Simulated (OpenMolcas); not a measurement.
# NClO (nitrosyl chloride): CCSD(T)/6-31G(d) (spherical functions)

What is the energy change on altering one bond length of NClO (nitrosyl chloride) at CCSD(T)/6-31G* (spherical functions)? 

The calculation is run with OpenMolcas 26.06.

### Step 1. The system as given

NClO: 3 atoms, total charge 0, spin state singlet. SMILES: `O=NCl`. Geometry: relaxed at PBE0-D4/def2-TZVP.

Bond lengths: O1–N2 1.127 Å, N2–Cl3 1.944 Å. Angles: O1–N2–Cl3 113.9°.

### Step 2. A single-point energy at CCSD(T)/6-31G(d) (spherical functions)

job.input reads:

```
&GATEWAY
  BasLib=$CurrDir
  Coord
  3
  angstrom
  O        1.000080      -0.338330       0.513880
  N        0.052050      -0.599550      -0.035840
  Cl      -1.052130       0.937900      -0.478040
  Basis=6-31Gs
  Group=NoSym

&SEWARD

&SCF
  PrOrbitals=1 1

&RASSCF
  FileOrb=$Project.ScfOrb
  Spin=1
  Nactel=0 0 0
  Inactive=16
  Ras2=0
  OutOrbitals=Canonical
  OrbListing=Nothing

&MOTRA
  JobIph
  Frozen=7

&CCSDT
  CCT
  Triples=2
  Iterations=50
  Extrapolation=5 4
```

The basis set 6-31G* is read from a file made from the Basis Set Exchange's data (not shown).

Started as:

```bash
export MOLCAS_MEM=1860
pymolcas job.input > job.log
```

Standard output:

```text
--- Start Module: gateway ---
[...]
--- Stop Module: gateway /rc=_RC_ALL_IS_WELL_ ---
[...]
      Basis functions           46
[...]
       Convergence after  12 Iterations
[...]
::    Total SCF energy                               -588.6760053402
[...]
      Total spin, S                                     0.0000000000
[...]
      Number of active orbitals                  0
[...]
      Spin quantum number                      0.0
[...]
      Active orbitals                            0
[...]
      Number of CSFs                             1
[...]
      Number of root(s) required                 1
[...]
      Convergence after  4 iterations
[...]
      Natural orbitals and occupation numbers for root  1
      ************************************************************************************************************************
      *                                                    Final results                                                     *
      ************************************************************************************************************************
[...]
::    RASSCF root number  1 Total energy:   -588.67600534
[...]
      Total electronic charge=   32.000000
      Total            charge=   -0.000000
[...]
      Dipole Moment (debye):
      Origin of the operator (angstrom)=   -0.3089    0.2923   -0.1385
                   X=  1.2933E+00               Y= -1.4373E+00               Z=  5.5705E-01           Total=  2.0121E+00
      Quadrupole Moment (debye*angstrom):
[...]
--- Start Module: motra ---
[...]
      *** WARNING: Default frozen orbitals is overwritten by user input.
      *** Default values:   7
[...]
--- Stop Module: motra /rc=_RC_ALL_IS_WELL_ ---
--- Start Module: ccsdt ---
[...]
      Convergence after                    14  Iterations
      Total energy (diff) :    -589.16572559      -0.00000007
[...]
 METHOD                       : CCSD+T(CCSD)+<T3(1)WT1> = CCSD(T)
[...]
       CCSD     =      -589.1657255918376
[...]
--- Stop Module: ccsdt /rc=_RC_ALL_IS_WELL_ ---
[...]
```

It took 4.8 s on 1 thread of Arm Neoverse V1, shared host; peak memory 0.38 GiB.

### Step 3. The distorted shape

job.input reads:

```
&GATEWAY
BasLib
$CurrDir
Coord
3
angstrom
O        0.889688      -0.184621       0.469670
N       -0.058342      -0.445841      -0.080050
Cl      -1.052130       0.937900      -0.478040
Basis
6-31Gs
Group
NoSym
&SEWARD
&SCF
PrOrbitals
1 1
&RASSCF
FileOrb
$Project.ScfOrb
Spin
1
Nactel
0 0 0
Inactive
16
Ras2
0
OutOrbitals
Canonical
OrbListing
Nothing
&MOTRA
JobIph
Frozen
7
&CCSDT
CCT
Triples
2
Iterations
50
Extrapolation
5 4
```

The basis set 6-31G* is read from a file made from the Basis Set Exchange's data (not shown).

Started as:

```bash
export MOLCAS_MEM=1860
pymolcas job.input > job.log
```

Standard output:

```text
--- Start Module: gateway ---
[...]
--- Stop Module: gateway /rc=_RC_ALL_IS_WELL_ ---
[...]
      Basis functions           46
[...]
       Convergence after  13 Iterations
[...]
::    Total SCF energy                               -588.6728914582
[...]
      Total spin, S                                     0.0000000000
[...]
      Number of active orbitals                  0
[...]
      Spin quantum number                      0.0
[...]
      Active orbitals                            0
[...]
      Number of CSFs                             1
[...]
      Number of root(s) required                 1
[...]
      Convergence after  4 iterations
[...]
      Natural orbitals and occupation numbers for root  1
      ************************************************************************************************************************
      *                                                    Final results                                                     *
      ************************************************************************************************************************
[...]
::    RASSCF root number  1 Total energy:   -588.67289146
[...]
      Total electronic charge=   32.000000
      Total            charge=   -0.000000
[...]
      Dipole Moment (debye):
      Origin of the operator (angstrom)=   -0.3598    0.3633   -0.1589
                   X=  2.1854E-01               Y= -3.4223E-01               Z=  8.3439E-02           Total=  4.1454E-01
      Quadrupole Moment (debye*angstrom):
[...]
--- Start Module: motra ---
[...]
      *** WARNING: Default frozen orbitals is overwritten by user input.
      *** Default values:   7
[...]
--- Stop Module: motra /rc=_RC_ALL_IS_WELL_ ---
--- Start Module: ccsdt ---
[...]
      Convergence after                    17  Iterations
      Total energy (diff) :    -589.15508759      -0.00000003
[...]
 METHOD                       : CCSD+T(CCSD)+<T3(1)WT1> = CCSD(T)
[...]
       CCSD     =      -589.1550875863879
[...]
--- Stop Module: ccsdt /rc=_RC_ALL_IS_WELL_ ---
[...]
```

Wall time 5.1 s (1 thread of Arm Neoverse V1, shared host); peak memory 0.38 GiB.

### Step 4. Results

At CCSD(T)/6-31G* (spherical functions), 7 core orbitals frozen:

| quantity | value |
| --- | --- |
| first shape: total energy | -589.18686 Eh |
| first shape: dipole moment (mean-field density) | 2.01 D |
| first shape: HOMO energy (Hartree–Fock orbitals) | -11.68 eV |
| first shape: LUMO energy (Hartree–Fock orbitals) | 1.27 eV |
| first shape: HOMO–LUMO gap (Hartree–Fock orbitals) | 12.94 eV |
| first shape: correlation energy (7 core orbitals frozen) | -510.9 mEh |
| first shape: (T) correction | -21.13 mEh |
| distorted shape: total energy | -589.17355 Eh |
| distorted shape: dipole moment (mean-field density) | 0.41 D |
| distorted shape: HOMO energy (Hartree–Fock orbitals) | -11.87 eV |
| distorted shape: LUMO energy (Hartree–Fock orbitals) | 1.99 eV |
| distorted shape: HOMO–LUMO gap (Hartree–Fock orbitals) | 13.86 eV |
| distorted shape: correlation energy (7 core orbitals frozen) | -500.7 mEh |
| distorted shape: (T) correction | -18.47 mEh |
| energy change with the N2–Cl3 bond shortened from 1.944 to 1.749 Å | 0.362 eV |

What this shows: With the N2–Cl3 bond shortened from 1.944 to 1.749 Å the energy rises by 0.36 eV (34.9 kJ/mol). The first shape isn't relaxed at this level, so the change isn't measured from a minimum. The triples (first shape) make up 4.1 % of the correlation energy. Mulliken charges (distorted shape) of the mean-field density run from -0.19 on O1 to +0.15 on N2. The triples (distorted shape) make up 3.7 % of the correlation energy.
